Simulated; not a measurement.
Results of PBE (plane waves, PAW) for bcc W.

Numerical settings: plane-wave cutoff 500 eV, 18×18×1 k mesh (along the axes of the cell as run), Fermi–Dirac smearing 0.1 eV, scalar-relativistic PAW data made under PBE.

Q: Estimate the surface energy of the (111) face and work function of the (111) face that the calculation returns.

A: 
- surface energy of the (111) face: 3.52 J/m²
- work function of the (111) face: 4.16 eV

The slab of 18 atoms is relaxed and unreconstructed.

Spin–orbit coupling is not included.

The computed numbers hold no vibrational or temperature effects.

Computing time: about 25 core-minutes (a rough figure).
